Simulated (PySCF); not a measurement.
PySCF input (TPSS/def2-TZVPD):

```python
from pyscf import gto, scf, dft

mol = gto.M(
    atom='''
    Bi    0.00000000    0.00000000    0.00000000
    ''',
    basis='def2-tzvpd',
    ecp='def2-tzvp',
    charge=0,
    spin=3,
    symmetry='D2h',
    verbose=4,
)

mf = dft.UKS(mol, xc='tpss').density_fit(auxbasis='def2-universal-jkfit')
mf.grids.level = 3
mf.conv_tol = 1e-9
mf.max_cycle = 100
mf.max_memory = 1500
mf.kernel()
if not mf.converged:
    mf = mf.newton()
    mf.kernel(mf.make_rdm1())
mf.analyze()
```

End of the output:

```
Extra cycle  E= -214.545218080543  delta_E= -3.98e-13  |g|= 6.5e-07  |ddm|= 2.89e-06
converged SCF energy = -214.545218080543  <S^2> = 3.7516712  2S+1 = 4.0008355
**** SCF Summaries ****
Total Energy =                        -214.545218080542554
Nuclear Repulsion Energy =               0.000000000000000
One-electron Energy =                 -372.960138055905588
Two-electron Energy =                  158.414919975363034
Two-electron Coulomb Energy =          175.484317090144515
DFT Exchange-Correlation Energy =      -17.069397114781488
HOMO-LUMO gap [eV] =                     1.836288857671488
Wave-function symmetry = Au
alpha occupancy for each irrep:     Ag  B1g  B2g  B3g   Au  B1u  B2u  B3u
                                     4    1    1    1    0    2    2    2
beta  occupancy for each irrep:     Ag  B1g  B2g  B3g   Au  B1u  B2u  B3u
                                     4    1    1    1    0    1    1    1
**** MO energy ****
alpha MO #1 (Ag #1), energy= -5.81298024184034 occ= 1
alpha MO #2 (B1u #1), energy= -3.5762174011413 occ= 1
alpha MO #3 (B2u #1), energy= -3.57621740114128 occ= 1
alpha MO #4 (B3u #1), energy= -3.57621740114129 occ= 1
alpha MO #5 (Ag #2), energy= -0.990769063477796 occ= 1
alpha MO #6 (Ag #3), energy= -0.99076906347779 occ= 1
alpha MO #7 (B1g #1), energy= -0.990769063477787 occ= 1
alpha MO #8 (B2g #1), energy= -0.990769063477781 occ= 1
alpha MO #9 (B3g #1), energy= -0.990769063477787 occ= 1
alpha MO #10 (Ag #4), energy= -0.55131451590738 occ= 1
alpha MO #11 (B1u #2), energy= -0.192220836645468 occ= 1
alpha MO #12 (B2u #2), energy= -0.19222083664546 occ= 1
alpha MO #13 (B3u #2), energy= -0.192220836645467 occ= 1
alpha MO #14 (Ag #5), energy= -0.00695093584175499 occ= 0
alpha MO #15 (Ag #6), energy= 0.0559075513012832 occ= 0
alpha MO #16 (Ag #7), energy= 0.0559075513012847 occ= 0
alpha MO #17 (B1g #2), energy= 0.0559075513012763 occ= 0
alpha MO #18 (B2g #2), energy= 0.0559075513012752 occ= 0
alpha MO #19 (B3g #2), energy= 0.0559075513012757 occ= 0
alpha MO #20 (B1u #3), energy= 0.108535306927691 occ= 0
alpha MO #21 (B2u #3), energy= 0.108535306927703 occ= 0
alpha MO #22 (B3u #3), energy= 0.108535306927706 occ= 0
alpha MO #23 (Ag #8), energy= 0.291463764120757 occ= 0
alpha MO #24 (Ag #9), energy= 0.291463764120764 occ= 0
alpha MO #25 (B1g #3), energy= 0.291463764120755 occ= 0
alpha MO #26 (B2g #3), energy= 0.291463764120766 occ= 0
alpha MO #27 (B3g #3), energy= 0.29146376412076 occ= 0
alpha MO #28 (Ag #10), energy= 0.358302663628399 occ= 0
alpha MO #29 (Au #1), energy= 0.603616587033791 occ= 0
alpha MO #30 (B1u #4), energy= 0.603616587033785 occ= 0
alpha MO #31 (B1u #5), energy= 0.603616587033786 occ= 0
alpha MO #32 (B2u #4), energy= 0.603616587033785 occ= 0
alpha MO #33 (B2u #5), energy= 0.603616587033789 occ= 0
alpha MO #34 (B3u #4), energy= 0.603616587033783 occ= 0
alpha MO #35 (B3u #5), energy= 0.603616587033788 occ= 0
alpha MO #36 (B1u #6), energy= 0.807646181775643 occ= 0
alpha MO #37 (B2u #6), energy= 0.80764618177566 occ= 0
alpha MO #38 (B3u #6), energy= 0.807646181775675 occ= 0
alpha MO #39 (Ag #11), energy= 1.18384185232921 occ= 0
alpha MO #40 (Ag #12), energy= 1.18384185232923 occ= 0
alpha MO #41 (B1g #4), energy= 1.18384185232927 occ= 0
alpha MO #42 (B2g #4), energy= 1.18384185232924 occ= 0
alpha MO #43 (B3g #4), energy= 1.18384185232922 occ= 0
alpha MO #44 (Au #2), energy= 1.99955009457088 occ= 0
alpha MO #45 (B1u #7), energy= 1.99955009457087 occ= 0
alpha MO #46 (B1u #8), energy= 1.99955009457087 occ= 0
alpha MO #47 (B2u #7), energy= 1.99955009457087 occ= 0
alpha MO #48 (B2u #8), energy= 1.99955009457088 occ= 0
alpha MO #49 (B3u #7), energy= 1.99955009457087 occ= 0
alpha MO #50 (B3u #8), energy= 1.99955009457088 occ= 0
alpha MO #51 (Ag #13), energy= 2.97755522324256 occ= 0
alpha MO #52 (B1u #9), energy= 35.2002225311809 occ= 0
alpha MO #53 (B2u #9), energy= 35.2002225311809 occ= 0
alpha MO #54 (B3u #9), energy= 35.2002225311809 occ= 0
alpha MO #55 (Ag #14), energy= 35.5976329811515 occ= 0
alpha MO #56 (Ag #15), energy= 120.049194618951 occ= 0
beta  MO #1 (Ag #1), energy= -5.80704642121722 occ= 1
beta  MO #2 (B1u #1), energy= -3.57167937950995 occ= 1
beta  MO #3 (B2u #1), energy= -3.57167937950994 occ= 1
beta  MO #4 (B3u #1), energy= -3.57167937950995 occ= 1
beta  MO #5 (Ag #2), energy= -0.978432995191434 occ= 1
beta  MO #6 (Ag #3), energy= -0.978432995191429 occ= 1
beta  MO #7 (B1g #1), energy= -0.978432995191427 occ= 1
beta  MO #8 (B2g #1), energy= -0.97843299519142 occ= 1
beta  MO #9 (B3g #1), energy= -0.978432995191425 occ= 1
beta  MO #10 (Ag #4), energy= -0.483772583867867 occ= 1
beta  MO #11 (B1u #2), energy= -0.12473846524689 occ= 0
beta  MO #12 (B2u #2), energy= -0.124738465246886 occ= 0
beta  MO #13 (B3u #2), energy= -0.124738465246889 occ= 0
beta  MO #14 (Ag #5), energy= 0.0187085224852961 occ= 0
beta  MO #15 (Ag #6), energy= 0.0868423357782052 occ= 0
beta  MO #16 (Ag #7), energy= 0.0868423357782109 occ= 0
beta  MO #17 (B1g #2), energy= 0.0868423357782093 occ= 0
beta  MO #18 (B2g #2), energy= 0.0868423357782027 occ= 0
beta  MO #19 (B3g #2), energy= 0.0868423357782024 occ= 0
beta  MO #20 (B1u #3), energy= 0.14419722366147 occ= 0
beta  MO #21 (B2u #3), energy= 0.144197223661484 occ= 0
beta  MO #22 (B3u #3), energy= 0.144197223661488 occ= 0
beta  MO #23 (Ag #8), energy= 0.344501143208201 occ= 0
beta  MO #24 (Ag #9), energy= 0.344501143208209 occ= 0
beta  MO #25 (B1g #3), energy= 0.344501143208197 occ= 0
beta  MO #26 (B2g #3), energy= 0.344501143208203 occ= 0
beta  MO #27 (B3g #3), energy= 0.344501143208197 occ= 0
beta  MO #28 (Ag #10), energy= 0.392734381955822 occ= 0
beta  MO #29 (Au #1), energy= 0.665700418713872 occ= 0
beta  MO #30 (B1u #4), energy= 0.665700418713866 occ= 0
beta  MO #31 (B1u #5), energy= 0.665700418713868 occ= 0
beta  MO #32 (B2u #4), energy= 0.665700418713867 occ= 0
beta  MO #33 (B2u #5), energy= 0.665700418713868 occ= 0
beta  MO #34 (B3u #4), energy= 0.665700418713864 occ= 0
beta  MO #35 (B3u #5), energy= 0.665700418713868 occ= 0
beta  MO #36 (B1u #6), energy= 0.834858899772283 occ= 0
beta  MO #37 (B2u #6), energy= 0.834858899772315 occ= 0
beta  MO #38 (B3u #6), energy= 0.834858899772325 occ= 0
beta  MO #39 (Ag #11), energy= 1.21828104218139 occ= 0
beta  MO #40 (Ag #12), energy= 1.2182810421814 occ= 0
beta  MO #41 (B1g #4), energy= 1.21828104218144 occ= 0
beta  MO #42 (B2g #4), energy= 1.21828104218141 occ= 0
beta  MO #43 (B3g #4), energy= 1.2182810421814 occ= 0
beta  MO #44 (Au #2), energy= 2.01714706993896 occ= 0
beta  MO #45 (B1u #7), energy= 2.01714706993895 occ= 0
beta  MO #46 (B1u #8), energy= 2.01714706993896 occ= 0
[...]
```
